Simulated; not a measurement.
The input, for the program:

```yaml
crystal:
  periodic: [false, false, false]
  atoms:
    - {symbol: Ge, position_ang: [0.000000, 0.000000, 0.454239]}
    - {symbol: B, position_ang: [0.000000, 0.000000, -2.691761]}
    - {symbol: H, position_ang: [0.000000, 1.255258, 1.338886]}
    - {symbol: H, position_ang: [0.000000, -1.255258, 1.338886]}
    - {symbol: H, position_ang: [0.000000, 1.042369, -3.271170]}
    - {symbol: H, position_ang: [0.000000, -1.042369, -3.271170]}
basis:
  gaussian: {orbitals: cc-pVDZ}
magnetization: {spin_polarized: false, initial_magnetization: 1}
correlation: {method: fic_mrcisd_q, electrons: outside_noble_gas, active_space: {window: {electrons: 9, orbitals: 9}}}
```

```sh
$ dft run in.yaml --threads 1 --pin off --events-out ev --progress --plain --max-ram 2393MiB
```

The program prints:

```
632 factors; integrals over basis functions are off by at most 1.2e-3 eV
mean field evaluation 1: about -57201.7190 eV, gradient 1.3e1 eV
mean field evaluation 2: about -57201.7341 eV, gradient 1.3e1 eV
mean field evaluation 4: about -57202.8784 eV, gradient 2.3e0 eV
mean field evaluation 8: about -57202.9351 eV, gradient 3.2e-1 eV
mean field evaluation 16: about -57199.2329 eV, gradient 1.8e1 eV
mean field evaluation 32: about -57202.4468 eV, gradient 1.4e-1 eV
mean field evaluation 64: about -57202.7500 eV, gradient 1.3e0 eV
mean field evaluation 96: about -57202.4350 eV, gradient 1.0e0 eV
mean field -57202.93705732 eV, -2102.1691633130 hartree, gradient 2.3e-6 eV, S^2 0.750000; 9 other end points of the search recorded, 0 dependent functions left out
reference -57202.93705732 eV, -2102.1691633130 hartree; 21, 20 occupied and 40, 41 virtual orbitals, 632 factors
state -57205.31520925 eV, -2102.2565587847 hartree
contracted CI cycle   1: correlation 0.00000000 eV, 0.0000000000 hartree, residual 1.44e1 eV
contracted CI cycle   2: correlation -3.48324740 eV, -0.1280069811 hartree, residual 2.71e0 eV
contracted CI cycle   3: correlation -3.61470573 eV, -0.1328379854 hartree, residual 6.57e-1 eV
contracted CI cycle   4: correlation -3.62295141 eV, -0.1331410086 hartree, residual 2.00e-1 eV
contracted CI cycle   5: correlation -3.62388680 eV, -0.1331753835 hartree, residual 8.10e-2 eV
contracted CI cycle   6: correlation -3.62406479 eV, -0.1331819244 hartree, residual 3.92e-2 eV
contracted CI cycle   7: correlation -3.62410137 eV, -0.1331832688 hartree, residual 1.77e-2 eV
contracted CI cycle   8: correlation -3.62410756 eV, -0.1331834963 hartree, residual 7.48e-3 eV
contracted CI cycle   9: correlation -3.62410863 eV, -0.1331835356 hartree, residual 2.98e-3 eV
contracted CI cycle  10: correlation -3.62410881 eV, -0.1331835422 hartree, residual 1.10e-3 eV
contracted CI cycle  11: correlation -3.62410883 eV, -0.1331835430 hartree, residual 4.03e-4 eV
state -57205.31520925 eV, -2102.2565587847 hartree; corrected -57209.22253361 eV, -2102.4001503064 hartree
Total energy: -57209.22253361 eV, -2102.4001503064 hartree
```

Ran on 1 thread of Arm Neoverse V1, shared host: 34 s wall, 0.38 GiB peak host memory.
